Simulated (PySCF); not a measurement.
C₅H₈.
InChI=1S/C5H8/c1-2-5-3-4(1)5/h4-5H,1-3H2/t4-,5+

A linear-response calculation (PySCF, def2-SVPD basis, gas phase, vertical, core orbitals frozen in the response) gave these numbers; the functional is withheld.

Orbital energies (eV): HOMO-3 -10.83, HOMO-2 -10.55, HOMO-1 -9.39, HOMO -8.75, LUMO 1.61, LUMO+1 1.99, LUMO+2 2.16.

```csv
state,E (eV),f,"main configurations (H = HOMO, L = LUMO)"
S1,7.31,0.0033,"H→L (89%), H→L+2 (9%)"
S2,7.71,0.0046,H→L+1 (92%)
S3,7.98,0.072,"H→L+2 (71%), H→L+3 (16%)"
S4,7.99,0.0000,H-1→L (88%)
S5,8.06,0.014,"H→L+3 (79%), H→L+2 (16%)"
S6,8.40,0.0063,H-1→L+1 (91%)
```

Triplets (Tamm–Dancoff): T1 7.18 eV, H→L (84%), H→L+2 (12%); T2 7.37 eV, H→L+1 (74%), H→L+7 (11%); T3 7.76 eV, H→L+2 (70%), H→L+3 (13%), H→L (11%); T4 7.82 eV, H-1→L (85%).

Vertical ionisation energy by ΔSCF with the same functional: 9.60 eV. Mean static polarisability: 54.6 au.

Problem. Which of these was used?
A. PBE
B. CAM-B3LYP
C. PBE0
D. HF

Solution. B. CAM-B3LYP is range-separated, 19% exact exchange at short range and 65% at long range (ω = 0.33 bohr⁻¹). In this run −ε(HOMO) = 8.75 eV differs from the ΔSCF value by -0.85 eV, and S1 differs from the orbital gap of 10.36 eV by -3.05 eV. The ratio −ε(HOMO)/IP is 0.91. Usual ranges for neutral molecules in this basis: 0.85 to 0.93 with CAM-B3LYP, 0.5 to 0.7 with PBE, 0.7 to 0.83 with PBE0; Hartree–Fock can't fall below 1, since the ion's relaxation only lowers the ΔSCF value.

Theory: PySCF 2.14.0, density-fitted response routines, TDDFT CAM-B3LYP/def2-SVPD, vertical, gas phase, core orbitals frozen in the response. Isolated species at its PBE0-D3(BJ)/def2-SVP geometry, gas phase.

Time and hardware: the TDDFT CAM-B3LYP/def2-SVPD run behind this (13 atoms in its input) needed 53 s on one thread (processor not recorded).
